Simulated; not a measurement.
Breaking the C1–N2 bond in CN (multiplicity 2 held). Energies count from the point at 1.162 Å.


Restricted levels (R-, RO-) in cc, def2 and unpolarised 6-31G sets keep to the state of the molecule at rest. Unrestricted levels (U-) break spin symmetry where that is lower. Curves can end on different states.

Frozen-core correlation.

Run with an electronic-structure code (Gaussian basis) for Hartree–Fock, density functionals and correlated methods. Values without a source in brackets are computed.

### Question
One of these levels gives 62.12 kcal/mol for the energy at R = 4.649 Å. Which?
A) RO-HF/6-31G
B) U-MP2/6-31G
C) RO-MP2/6-31G
D) U-HF/6-31G

### Answer
D, U-HF/6-31G. The others give 321.34 (RO-HF/6-31G), 222.68 (RO-MP2/6-31G), 124.99 (U-MP2/6-31G)

Doubts at one or more of the structures used: a restricted determinant that unrestricted orbitals would lower (RO-HF/6-31G, RO-MP2/6-31G); a spin-contaminated determinant (U-HF/6-31G, U-MP2/6-31G).

The program is a code for electronic structure.
